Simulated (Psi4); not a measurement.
# Si2H5O (SMILES O[SiH][SiH3]) at UCAM-B3LYP/jun-cc-pVDZ (sweep point 2)

Aim: the vertical ionisation energy of Si2H5O at UCAM-B3LYP/jun-cc-pVDZ (sweep point 2), from 2 runs. 

The calculation is run with Psi4 1.11.

## (1) The molecule

Si2H5O has 8 atoms, charge 0, and is taken as a doublet. SMILES: `O[SiH][SiH3]`. The coordinates come from a PBE0-D4/def2-TZVP relaxation. This is one conformer, not always the lowest.

Bond lengths: O1–Si2 1.657 Å, Si2–Si3 2.344 Å, O1–H4 0.959 Å, Si2–H5 1.490 Å, Si3–H6 1.488 Å, Si3–H7 1.491 Å, Si3–H8 1.489 Å. Angles: O1–Si2–Si3 114.2°, O1–Si2–H5 104.7°, Si3–Si2–H5 113.1°, Si2–O1–H4 116.9°, Si2–Si3–H6 108.0°, Si2–Si3–H7 114.5°, Si2–Si3–H8 108.6°, H6–Si3–H7 108.9°, H6–Si3–H8 108.7°, H7–Si3–H8 108.0°.

## (2) The energy at UCAM-B3LYP/jun-cc-pVDZ (sweep point 2)

Input file h5osi2.dat:

```
memory 1600 MB

molecule geom {
  0 2
  O     -0.929000     0.938400    -1.717100
  Si     0.090400     1.134000    -0.425000
  Si     0.314200    -0.774200     0.917600
  H     -1.805900     0.598400    -1.530300
  H      1.378700     1.582300    -1.024400
  H      1.190000    -0.426800     2.069000
  H      0.883900    -1.960400     0.216700
  H     -1.030200    -1.148700     1.437600
  symmetry c1
}

set {
  reference            uks
  puream               true
  scf_type             pk
  dft_radial_points    99
  dft_spherical_points 590
  maxiter              100
}

energy_value = energy("cam-b3lyp/jun-cc-pVDZ")
print_variables()
```

Command:

```bash
psi4 h5osi2.dat h5osi2.out -n 1
```

h5osi2.out:

```text
[...]
  Running in c1 symmetry.
[...]
  Nuclear repulsion =  142.948479423165793
[...]
  Multiplicity = 2
[...]
  Nalpha       = 21
  Nbeta        = 20
[...]
    Number of basis functions: 87
[...]
   @UKS iter   1:  -657.00770645880732   -5.16368e-01   7.30967e-03 DIIS/ADIIS
[...]
   @UKS iter   8:  -657.17560185894479   -1.60307e-07   8.03346e-07 DIIS
[...]
   @S^2 Observed:                7.531246761E-01
[...]
    Orbital Energies [Eh]
    ---------------------
    Alpha Occupied:
       1A    -66.241136     2A    -66.213984     3A    -19.239998
       4A     -5.387223     5A     -5.364430     6A     -3.748531
       7A     -3.746281     8A     -3.743480     9A     -3.723241
      10A     -3.722805    11A     -3.722595    12A     -1.106703
      13A     -0.661717    14A     -0.619027    15A     -0.514271
      16A     -0.466170    17A     -0.445031    18A     -0.419759
      19A     -0.415898    20A     -0.360262    21A     -0.253825
    Alpha Virtual:
      22A      0.004675    23A      0.022832    24A      0.037029
      25A      0.045224    26A      0.049748    27A      0.056576
[...]
  @UKS Final Energy:  -657.17560185894479
   => Energetics <=
    Nuclear Repulsion Energy =            142.9484794231657929
    One-Electron Energy =               -1193.2214049626716132
    Two-Electron Energy =                 432.4648709364176398
    DFT Exchange-Correlation Energy =     -39.3675472558564934
    Empirical Dispersion Energy =           0.0000000000000000
    VV10 Nonlocal Energy =                  0.0000000000000000
    Total Energy =                       -657.1756018589447876
[...]
 Multipole Moments:
 ------------------------------------------------------------------------------------
     Multipole            Electronic (a.u.)      Nuclear  (a.u.)        Total (a.u.)
 ------------------------------------------------------------------------------------
 L = 1.  Multiply by 2.5417464519 to convert [e a0] to [Debye]
 Dipole X            :         -1.1173459            0.7618317           -0.3555141
 Dipole Y            :          2.5054684           -2.7165735           -0.2111052
 Dipole Z            :         -1.5762382            1.8672778            0.2910396
 Magnitude           :                                                    0.5056280
[...]
```

Wall time 24 s (1 thread of Intel Xeon 6975P-C (Granite Rapids), shared host); peak memory 0.97 GiB.

## (3) The singlet cation, same level

Input file input.dat:

```
memory 1600 mb

molecule {
  1 1
  O     -0.929000     0.938400    -1.717100
  Si     0.090400     1.134000    -0.425000
  Si     0.314200    -0.774200     0.917600
  H     -1.805900     0.598400    -1.530300
  H      1.378700     1.582300    -1.024400
  H      1.190000    -0.426800     2.069000
  H      0.883900    -1.960400     0.216700
  H     -1.030200    -1.148700     1.437600
  symmetry c1
}

set {
  basis                jun-cc-pVDZ
  puream               true
  scf_type             pk
  dft_radial_points    99
  dft_spherical_points 590
}

e_tot, wfn = energy('cam-b3lyp', return_wfn=True)
print_variables()
```

Command:

```bash
psi4 -i input.dat -o output.dat -n 1
```

output.dat:

```text
[...]
  Running in c1 symmetry.
[...]
  Nuclear repulsion =  142.948479423165793
[...]
  Multiplicity = 1
[...]
  Nalpha       = 20
  Nbeta        = 20
[...]
    Number of basis functions: 87
[...]
   @RKS iter   1:  -656.72629302662187   -2.34954e-01   6.96975e-03 ADIIS/DIIS
[...]
   @RKS iter   9:  -656.88711729990541   -3.43395e-08   3.70078e-07 DIIS
[...]
    Orbital Energies [Eh]
    ---------------------
    Doubly Occupied:
       1A    -66.526561     2A    -66.420891     3A    -19.481399
       4A     -5.668196     5A     -5.571216     6A     -4.031733
       7A     -4.026016     8A     -4.022434     9A     -3.931898
      10A     -3.928445    11A     -3.928305    12A     -1.336308
      13A     -0.887407    14A     -0.825480    15A     -0.732862
      16A     -0.692167    17A     -0.662692    18A     -0.608919
      19A     -0.600025    20A     -0.578073
[...]
  @RKS Final Energy:  -656.88711729990541
   => Energetics <=
    Nuclear Repulsion Energy =            142.9484794231657929
    One-Electron Energy =               -1183.7153561179038661
    Two-Electron Energy =                 423.0635089962844404
    DFT Exchange-Correlation Energy =     -39.1837496014516660
    Empirical Dispersion Energy =           0.0000000000000000
    VV10 Nonlocal Energy =                  0.0000000000000000
    Total Energy =                       -656.8871172999054124
[...]
 Multipole Moments:
 ------------------------------------------------------------------------------------
     Multipole            Electronic (a.u.)      Nuclear  (a.u.)        Total (a.u.)
 ------------------------------------------------------------------------------------
 L = 1.  Multiply by 2.5417464519 to convert [e a0] to [Debye]
 Dipole X            :         -0.9558655            0.7618317           -0.1940337
 Dipole Y            :          3.2078607           -2.7165735            0.4912871
 Dipole Z            :         -1.4199298            1.8672778            0.4473480
 Magnitude           :                                                    0.6921939
[...]
```

Wall time 21 s (1 thread of Intel Xeon 6975P-C (Granite Rapids), shared host); peak memory 0.98 GiB.

## (4) Outcome

Level: UCAM-B3LYP/jun-cc-pVDZ (sweep point 2).

```
                                          quantity          value
                      doublet Si2H5O: total energy  -657.17560 Eh
                     doublet Si2H5O: dipole moment         1.29 D
doublet Si2H5O: HOMO energy (highest over α and β)       -6.91 eV
 doublet Si2H5O: LUMO energy (lowest over α and β)       -1.47 eV
                              doublet Si2H5O: ⟨S²⟩          0.753
                      singlet cation: total energy  -656.88712 Eh
                       singlet cation: HOMO energy      -15.73 eV
                       singlet cation: LUMO energy       -8.72 eV
                     singlet cation: HOMO–LUMO gap        7.01 eV
vertical ionisation energy (to the singlet cation)       7.850 eV
```

The vertical ionisation energy comes to 7.85 eV (181 kcal/mol). Only the singlet of the ionised species was computed; a triplet could lie lower.
